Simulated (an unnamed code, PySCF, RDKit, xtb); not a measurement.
# Solving CH6AlB, step by step, part 2 of 2

Only the formula CH6AlB is given. Aim: find the structure of lowest free energy at 298.15 K, then its properties.

xtb, the unnamed code and PySCF; isolated molecules. The steps go on from the part before.

## Step 11: The ranking

Energies in kcal/mol from c098a; G adds the thermal terms to the CCSD(T)/def2-TZVP energy.

| label | SMILES | spin | PBE0-D4/def2-TZVP | HF/def2-TZVP | MP2/def2-TZVP | CCSD(T)/def2-TZVP | G | share at equilibrium | T1 |
| --- | --- | --- | --- | --- | --- | --- | --- | --- | --- |
| c098a | B[CH2][AlH2] | singlet | 0.0 | 0.0 | 0.0 | 0.0 | 0.0 | 100.0 % | 0.012 |
| c028a | [BH3-][Al+][CH3] | singlet | 4.6 | 22.1 | 10.0 | 9.0 | 10.0 | < 0.1 % | 0.013 |
| c735a | C[BH2-][AlH+] | singlet | 9.3 | 27.0 | 15.2 | 12.9 | 15.6 | < 0.1 % | 0.016 |

Lowest found: c098a, `B[CH2][AlH2]`, a singlet of point group Cs. Bond lengths: C1–Al2 1.984 Å, C1–B3 1.509 Å, B3–H4 1.200 Å, B3–H5 1.200 Å, C1–H6 1.095 Å, C1–H7 1.094 Å, Al2–H8 1.584 Å, Al2–H9 1.584 Å. Some angles: Al2–C1–B3 103.4°, C1–Al2–H8 119.3°, C1–Al2–H9 119.3°, Al2–C1–H6 101.6°, Al2–C1–H7 101.7°, B3–C1–H6 116.8°, B3–C1–H7 116.9°, C1–B3–H4 120.7°, C1–B3–H5 120.7°, H8–Al2–H9 121.3°.

```xyz
9

C    -0.6837   -0.5022   -0.5456
Al   -2.4666   -1.3387   -0.3048
B     0.1018   -1.5572   -1.2861
H     0.0713   -1.6165   -2.4847
H     0.6927   -2.4143   -0.6887
H    -0.9391    0.4049   -1.1023
H    -0.3899   -0.3025    0.4896
H    -3.5903   -1.0959   -1.3939
H    -2.7685   -2.1517    1.0202
```

## Step 12: Density, orbitals and dipole (PBE0/def2-TZVPD)

input.yaml

```yaml
crystal:
  periodic: [false, false, false]
  atoms:
    - {symbol: C, position_ang: [-0.683667, -0.502212, -0.545594]}
    - {symbol: Al, position_ang: [-2.466603, -1.338683, -0.304778]}
    - {symbol: B, position_ang: [0.101768, -1.557176, -1.286135]}
    - {symbol: H, position_ang: [0.071316, -1.616452, -2.484654]}
    - {symbol: H, position_ang: [0.692729, -2.414342, -0.688689]}
    - {symbol: H, position_ang: [-0.939083, 0.404906, -1.102337]}
    - {symbol: H, position_ang: [-0.389914, -0.302525, 0.489617]}
    - {symbol: H, position_ang: [-3.590282, -1.095897, -1.393907]}
    - {symbol: H, position_ang: [-2.768505, -2.151702, 1.020240]}
basis:
  gaussian:
    orbitals: def2-TZVPD
hamiltonian:
  xc: {name: PBE0}
output: {forces: true, orbitals: {seedname: orbitals}}
```

Started as:

```sh
$ dft run input.yaml --threads 2 --pin off --max-ram 4350MiB --events-out events.jsonl --progress --plain --runs-dir runs
```

The log of the run, shortened:

```text
Warning: RAYON_NUM_THREADS=2 ignored (pool sized by the plan → 2); use --threads N
Functional definition: PBE0
  name "PBE0"
[...]
939 factors; their error is unknown
[...]
mean field -8402.44322216 eV, -308.7840930339 hartree, gradient 1.2e-5 eV, S^2 0.000000; 0 other end points of the search recorded, 0 dependent functions left out
[...]
reference -8402.44326412 eV, -308.7840945757 hartree; 15, 15 occupied and 156, 156 virtual orbitals, 939 factors
Total energy: -8402.44326412 eV, -308.7840945757 hartree
Atom 0 at    -0.683667    -0.502212    -0.545594 Å, force     0.004938    -0.003766    -0.003215 eV/Å
Atom 1 at    -2.466603    -1.338683    -0.304778 Å, force    -0.001982     0.001907     0.001211 eV/Å
Atom 2 at     0.101768    -1.557176    -1.286135 Å, force     0.004204     0.001998     0.000152 eV/Å
Atom 3 at     0.071316    -1.616452    -2.484654 Å, force     0.001641    -0.000111    -0.002332 eV/Å
Atom 4 at     0.692729    -2.414342    -0.688689 Å, force     0.002571    -0.001580     0.000051 eV/Å
Atom 5 at    -0.939083     0.404906    -1.102337 Å, force    -0.000323     0.002509     0.000530 eV/Å
Atom 6 at    -0.389914    -0.302525     0.489617 Å, force     0.000295     0.001915     0.000785 eV/Å
Atom 7 at    -3.590282    -1.095897    -1.393907 Å, force    -0.007570     0.001045    -0.004103 eV/Å
Atom 8 at    -2.768505    -2.151702     1.020240 Å, force    -0.003773    -0.003918     0.006921 eV/Å
Dipole moment:    -0.125622     0.190133     0.127861 e Å
```

It took 5.7 s on 2 threads of Intel Xeon at 2.50GHz (Skylake/Cascade Lake), shared host.

## Step 13: Frequencies after a tight-binding relaxation (GFN2-xTB)

start.xyz

```xyz
9
c098a
C     -0.683667    -0.502212    -0.545594
Al    -2.466603    -1.338683    -0.304778
B      0.101768    -1.557176    -1.286135
H      0.071316    -1.616452    -2.484654
H      0.692729    -2.414342    -0.688689
H     -0.939083     0.404906    -1.102337
H     -0.389914    -0.302525     0.489617
H     -3.590282    -1.095897    -1.393907
H     -2.768505    -2.151702     1.020240
```

Started as:

```sh
$ xtb start.xyz --gfn 2 --ohess tight
```

The log of the run, shortened:

```text
* xtb version 6.7.1
[...]
          :  # basis functions                  24          :
[...]
          :  # electrons                        16          :
[...]
          :  Hamiltonian                  GFN2-xTB          :
[...]
          :  net charge                          0          :
          :  unpaired electrons                  0          :
[...]
   *** convergence criteria satisfied after 13 iterations ***
[...]
   *** GEOMETRY OPTIMIZATION CONVERGED AFTER 15 ITERATIONS ***
[...]
   *** convergence criteria satisfied after 3 iterations ***
[...]
         ::                     SUMMARY                     ::
         :::::::::::::::::::::::::::::::::::::::::::::::::::::
         :: total energy              -7.474693993600 Eh    ::
         :: gradient norm              0.000090771331 Eh/a0 ::
         :: HOMO-LUMO gap              3.805510378375 eV    ::
         ::.................................................::
         :: SCC energy                -7.567767991065 Eh    ::
         :: -> isotropic ES            0.046155399157 Eh    ::
         :: -> anisotropic ES          0.006275842309 Eh    ::
         :: -> anisotropic XC         -0.004120232994 Eh    ::
         :: -> dispersion             -0.003963179749 Eh    ::
         :: repulsion energy           0.093073997464 Eh    ::
         :: add. restraining           0.000000000000 Eh    ::
         :: total charge              -0.000000000000 e     ::
         :::::::::::::::::::::::::::::::::::::::::::::::::::::
[...]
         8        2.0000           -0.3890571             -10.5868 (HOMO)
         9                         -0.2492073              -6.7813 (LUMO)
[...]
molecular dipole:
                 x           y           z       tot (Debye)
 q only:        0.284       0.439       0.096
   full:        0.287       0.543       0.141       1.603
molecular quadrupole (traceless):
[...]
          | TOTAL ENERGY               -7.474693993599 Eh   |
          | TOTAL ENTHALPY             -7.410912780854 Eh   |
          | TOTAL FREE ENERGY          -7.446012210538 Eh   |
          | GRADIENT NORM               0.000090854611 Eh/α |
[...]
```

## Step 14: Electronic excitations (TD-PBE0/def2-SVPD)

An in-house driver calls PySCF's response routines at TD-PBE0/def2-SVPD; it has no typed input.

The log of the run:

```text
coarse grid: 7520 points
cycle   1  E = -308.5483368426  dE = -1.186e-01  |g| = 3.635e-01  |ddm| = 3.067e+00
cycle   2  E = -308.5387271668  dE =  9.610e-03  |g| = 4.080e-01  |ddm| = 8.813e-01
cycle   3  E = -308.5871737887  dE = -4.845e-02  |g| = 3.715e-02  |ddm| = 4.602e-01
cycle   4  E = -308.5875849553  dE = -4.112e-04  |g| = 1.351e-02  |ddm| = 7.279e-02
cycle   5  E = -308.5876455990  dE = -6.064e-05  |g| = 2.722e-03  |ddm| = 2.376e-02
cycle   6  E = -308.5876481414  dE = -2.542e-06  |g| = 2.413e-04  |ddm| = 4.284e-03
final grid: 66544 points
cycle   7  E = -308.6321274540  dE = -1.004e-05  |g| = 4.948e-03  |ddm| = 2.794e-02
cycle   8  E = -308.6321236037  dE =  3.850e-06  |g| = 6.221e-03  |ddm| = 1.175e-02
cycle   9  E = -308.6321344055  dE = -1.080e-05  |g| = 3.156e-04  |ddm| = 6.270e-03
cycle  10  E = -308.6321344363  dE = -3.074e-08  |g| = 6.051e-05  |ddm| = 5.304e-04
cycle  11  E = -308.6321344376  dE = -1.344e-09  |g| = 1.524e-05  |ddm| = 1.168e-04
cycle  12  E = -308.6321344377  dE = -8.276e-11  |g| = 2.938e-06  |ddm| = 3.512e-05
converged SCF energy = -308.6321344377

Static polarisability (au): isotropic 56.798, principal 50.795 54.057 65.543

Singlet excitations
state   eV       nm        f      main configurations
  1   4.9503    250.5   0.01273   H->L 0.98
  2   5.1031    243.0   0.00021   H-1->L 0.98
  3   5.4244    228.6   0.00006   H-2->L 0.95
  4   6.3635    194.8   0.00492   H-3->L 0.87
  5   6.9732    177.8   0.10207   H->L+1 0.88, H-3->L 0.09
  6   7.1204    174.1   0.00046   H-1->L+1 0.69, H-2->L+1 0.25
  7   7.2670    170.6   0.01177   H-2->L+1 0.66, H-1->L+1 0.29
  8   7.7039    160.9   0.15019   H->L+2 0.93

Triplet excitations (Tamm-Dancoff, eV): 4.2476 4.6634 4.9720
```

The roots found:

| excited state | energy (eV) | strength |
| --- | --- | --- |
| 1 | 4.950 | 0.0127 |
| 2 | 5.103 | 0.0002 |
| 3 | 5.424 | 0.0001 |
| 4 | 6.364 | 0.0049 |
| 5 | 6.973 | 0.1021 |
| 6 | 7.120 | 0.0005 |
| 7 | 7.267 | 0.0118 |
| 8 | 7.704 | 0.1502 |

## Step 15: NMR shieldings (GIAO PBE0/pcSseg-1)

An in-house driver calls PySCF's response routines at GIAO PBE0/pcSseg-1; it has no typed input.

The log of the run:

```text
coarse grid: 7520 points
cycle   1  E = -308.6795588073  dE = -1.009e-01  |g| = 3.764e-01  |ddm| = 2.467e+00
cycle   2  E = -308.6690504240  dE =  1.051e-02  |g| = 4.265e-01  |ddm| = 6.768e-01
cycle   3  E = -308.7198324890  dE = -5.078e-02  |g| = 3.756e-02  |ddm| = 3.928e-01
cycle   4  E = -308.7202319361  dE = -3.994e-04  |g| = 1.473e-02  |ddm| = 5.661e-02
cycle   5  E = -308.7202947498  dE = -6.281e-05  |g| = 2.404e-03  |ddm| = 1.596e-02
cycle   6  E = -308.7202966658  dE = -1.916e-06  |g| = 4.619e-04  |ddm| = 3.209e-03
final grid: 66544 points
cycle   7  E = -308.7361795575  dE = -1.031e-05  |g| = 5.132e-03  |ddm| = 1.246e-02
cycle   8  E = -308.7361759953  dE =  3.562e-06  |g| = 6.313e-03  |ddm| = 9.333e-03
cycle   9  E = -308.7361868152  dE = -1.082e-05  |g| = 4.207e-04  |ddm| = 5.082e-03
cycle  10  E = -308.7361868623  dE = -4.713e-08  |g| = 7.253e-05  |ddm| = 4.195e-04
cycle  11  E = -308.7361868639  dE = -1.637e-09  |g| = 1.916e-05  |ddm| = 8.957e-05
cycle  12  E = -308.7361868640  dE = -8.993e-11  |g| = 2.627e-06  |ddm| = 2.461e-05
converged SCF energy = -308.7361868640

GIAO shielding tensors (ppm)
atom      isotropic    diamagn.    paramagn.     s11        s22        s33       span
  0 C      123.175     256.627    -133.453     16.638    150.839    202.046    185.409
  1 Al     260.541     793.091    -532.551    172.366    230.948    378.308    205.941
  2 B       29.405     191.839    -162.434    -50.229      2.513    135.930    186.159
  3 H       24.218      28.673      -4.455     18.170     26.773     27.710      9.540
  4 H       24.224      28.969      -4.746     18.181     26.776     27.714      9.533
  5 H       27.770      31.645      -3.875     25.815     26.739     30.758      4.943
  6 H       27.754      32.942      -5.188     25.806     26.728     30.726      4.919
  7 H       25.755      27.201      -1.446     24.010     24.177     29.078      5.068
  8 H       25.754      27.464      -1.709     24.008     24.175     29.080      5.073
```

Isotropic shieldings, averaged over atoms that the bond graph makes equivalent (absolute, not shifts):

| atoms | shielding (ppm) |
| --- | --- |
| C1 | 123.2 |
| Al2 | 260.5 |
| B3 | 29.4 |
| H4, H5 | 24.22 |
| H6, H7 | 27.76 |
| H8, H9 | 25.75 |

## Step 16: The cation at the same geometry (PBE0/def2-TZVPD)

Changes to input.yaml since step 12:

```diff
@@ -13,6 +13,5 @@
 basis:
-  gaussian:
-    orbitals: def2-TZVPD
-hamiltonian:
-  xc: {name: PBE0}
-output: {forces: true, orbitals: {seedname: orbitals}}
+  gaussian: {orbitals: def2-TZVPD}
+total_charge: 1
+magnetization: {spin_polarized: true, initial_magnetization: 1}
+hamiltonian: {xc: pbe0}
```

Started as:

```sh
$ dft run input.yaml --threads 2 --pin off --max-ram 4350MiB --events-out events.jsonl --progress --plain --runs-dir runs
```

The log of the run:

```text
Warning: RAYON_NUM_THREADS=2 ignored (pool sized by the plan → 2); use --threads N
[... 2 set-up lines as earlier in the session ...]
  parameter a = 0.25
  parameter kappa = 0.804
  parameter beta = 0.06672455060314922
  exchange = (1 - a)*pbe_x(kappa = kappa, mu = beta*pi^2/3) + a*exact_x
  correlation = pbe_c(beta = beta)
939 factors; their error is unknown
mean field evaluation 1: about -8377.1151 eV, gradient 5.3e1 eV
mean field evaluation 2: about -8323.0697 eV, gradient 8.8e1 eV
mean field evaluation 4: about -8388.1261 eV, gradient 1.8e1 eV
mean field evaluation 8: about -8391.7167 eV, gradient 9.4e-1 eV
mean field evaluation 16: about -8391.7280 eV, gradient 1.2e-2 eV
mean field evaluation 32: about -8392.0721 eV, gradient 1.6e-5 eV
mean field -8392.07206523 eV, -308.4029600464 hartree, gradient 1.6e-5 eV, S^2 0.758607; 5 other end points of the search recorded, 0 dependent functions left out
reference -8392.07210054 eV, -308.4029613442 hartree; 15, 14 occupied and 156, 157 virtual orbitals, 939 factors
Total energy: -8392.07210054 eV, -308.4029613442 hartree
```

It took 22 s on 2 threads of Intel Xeon at 2.50GHz (Skylake/Cascade Lake), shared host.

Difference from the parent: 10.37 eV.

## Step 17: The anion at the same geometry (PBE0/def2-TZVPD)

Changes to input.yaml since step 16:

```diff
@@ -13,5 +13,11 @@
 basis:
-  gaussian: {orbitals: def2-TZVPD}
-total_charge: 1
-magnetization: {spin_polarized: true, initial_magnetization: 1}
-hamiltonian: {xc: pbe0}
+  gaussian:
+    orbitals: def2-TZVPD
+total_charge: -1
+magnetization:
+  spin_polarized: true
+  initial_magnetization: 1
+hamiltonian:
+  xc: {name: PBE0}
+scf:
+  lower_state_search: off
```

Started as:

```sh
$ dft run input.yaml --threads 2 --pin off --max-ram 4350MiB --events-out events.jsonl --progress --plain --runs-dir runs
```

The log of the run, shortened:

```text
Warning: RAYON_NUM_THREADS=2 ignored (pool sized by the plan → 2); use --threads N
[... 2 set-up lines as earlier in the session ...]
[...]
939 factors; their error is unknown
[...]
mean field -8402.95945096 eV, -308.8030640924 hartree, gradient 6.9e-6 eV, S^2 0.755933; 0 other end points of the search recorded, 0 dependent functions left out
reference -8402.95950902 eV, -308.8030662261 hartree; 16, 15 occupied and 155, 156 virtual orbitals, 939 factors
Total energy: -8402.95950902 eV, -308.8030662261 hartree
Checks for a lower state left out: stability, starts, cluster_reference, orbital_swaps, neighbouring_geometries, increment
```

Wall time 5.4 s (2 threads of Intel Xeon at 2.50GHz (Skylake/Cascade Lake), shared host).

Parent less the species with the added electron: 0.52 eV.

## Step 18: The triplet at the same geometry (PBE0/def2-TZVPD)

Changes to input.yaml since step 17:

```diff
@@ -13,11 +13,4 @@
 basis:
-  gaussian:
-    orbitals: def2-TZVPD
-total_charge: -1
-magnetization:
-  spin_polarized: true
-  initial_magnetization: 1
-hamiltonian:
-  xc: {name: PBE0}
-scf:
-  lower_state_search: off
+  gaussian: {orbitals: def2-TZVPD}
+hamiltonian: {xc: pbe0}
+magnetization: {spin_polarized: true, initial_magnetization: 2}
```

Started as:

```sh
$ dft run input.yaml --threads 2 --pin off --max-ram 4350MiB --events-out events.jsonl --progress --plain --runs-dir runs
```

The log of the run, shortened:

```text
Warning: RAYON_NUM_THREADS=2 ignored (pool sized by the plan → 2); use --threads N
[... 7 set-up lines as earlier in the session ...]
939 factors; their error is unknown
mean field evaluation 1: about -8383.4353 eV, gradient 4.6e1 eV
mean field evaluation 2: about -8278.1135 eV, gradient 1.0e2 eV
mean field evaluation 4: about -8391.3491 eV, gradient 2.3e1 eV
mean field evaluation 8: about -8398.2288 eV, gradient 7.6e-1 eV
mean field evaluation 16: about -8398.2362 eV, gradient 1.4e-3 eV
mean field evaluation 32: about -8397.3661 eV, gradient 7.0e0 eV
mean field -8398.23616531 eV, -308.6294865462 hartree, gradient 3.2e-5 eV, S^2 2.005870; 4 other end points of the search recorded, 0 dependent functions left out
reference -8398.23620602 eV, -308.6294880422 hartree; 16, 14 occupied and 155, 157 virtual orbitals, 939 factors
Total energy: -8398.23620602 eV, -308.6294880422 hartree
```

It took 14 s on 2 threads of Intel Xeon at 2.50GHz (Skylake/Cascade Lake), shared host.

It lies 4.21 eV above the singlet.

## Step 19: Stability of the closed-shell solution (PBE0/def2-SVP)

run.py

```python
# B[CH2][AlH2]
from pyscf import gto, dft

molecule = gto.M(
    atom='''
C     -0.683667    -0.502212    -0.545594
Al    -2.466603    -1.338683    -0.304778
B      0.101768    -1.557176    -1.286135
H      0.071316    -1.616452    -2.484654
H      0.692729    -2.414342    -0.688689
H     -0.939083     0.404906    -1.102337
H     -0.389914    -0.302525     0.489617
H     -3.590282    -1.095897    -1.393907
H     -2.768505    -2.151702     1.020240
''',
    charge=0,
    basis='def2-svp',
    verbose=3,
    spin=0,
    max_memory=3100,
)

mf = dft.RKS(molecule)
mf.xc = 'pbe0'
mf = mf.density_fit(auxbasis='def2-universal-jkfit')
mf.max_cycle = 100
mf.grids.level = 3
mf.kernel()
if not mf.converged:
    mf = mf.newton().run(mf.mo_coeff, mf.mo_occ)

e_final = mf.e_tot
print('Final energy', e_final)
mo_i, mo_e, stable_i, stable_e = mf.stability(internal=True, external=True, return_status=True)
print('stable: internal', stable_i, 'external', stable_e)
```

Started as:

```sh
$ OMP_NUM_THREADS=2 python run.py
```

The log of the run:

```text
converged SCF energy = -308.627434407253
Final energy -308.62743440725325
<class 'pyscf.df.df_jk.DFRKS'> wavefunction is stable in the internal stability analysis
<class 'pyscf.df.df_jk.DFRKS'> wavefunction is stable in the real -> complex stability analysis
<class 'pyscf.df.df_jk.DFRKS'> wavefunction is stable in the RHF/RKS -> UHF/UKS stability analysis
stable: internal True external True
```

## Step 20: Summary of results

This closing draws on all 2 parts.

```
                                                    quantity                                                                   value
                                      lowest structure found                                               B[CH2][AlH2], singlet, Cs
                                               next finalist                    [BH3-][Al+][CH3], singlet, 10.0 kcal/mol higher in G
                   share at equilibrium, among the finalists                                                                 100.0 %
                                                      funnel  11 starts, 6 minima at GFN2-xTB, 9 screening runs, 5 relaxed, 3 ranked
harmonic wavenumbers, lowest and highest (PBE0-D4/def2-TZVP)                                                        48 and 3129 cm⁻¹
                         rotational constants, same geometry                                             0.7552, 0.1862, 0.1728 cm⁻¹
                             dipole moment (PBE0/def2-TZVPD)                                                                  1.26 D
                               HOMO energy (PBE0/def2-TZVPD)                                                                -8.32 eV
                               LUMO energy (PBE0/def2-TZVPD)                                                                -2.05 eV
                             HOMO–LUMO gap (PBE0/def2-TZVPD)                                                                 6.27 eV
                       lowest excitation (TD-PBE0/def2-SVPD)                                                     4.95 eV (f = 0.013)
                strongest of the states computed, same level                                                     7.70 eV (f = 0.150)
         lowest triplet excitation, same level, Tamm-Dancoff                                                                 4.25 eV
                                  vertical ionisation energy                                                                10.37 eV
                                  vertical electron affinity                                                                 0.52 eV
                               vertical triplet less singlet                                                                +4.21 eV
```

In words: The search ends on `B[CH2][AlH2]`. Among the finalists first place is clear (10.0 kcal/mol); structures outside the list aren't covered. PBE0-D4/def2-TZVP, HF/def2-TZVP and MP2/def2-TZVP already put its bonding pattern lowest among the structures in one piece. The search is not exhaustive (a finite list of starts, one conformer a finalist), so a lower isomer can't be ruled out. Patterns outside the rules of the enumeration were met only by chance. The lowest isomer need not be the one that is made and kept in a bottle, which depends on barriers.
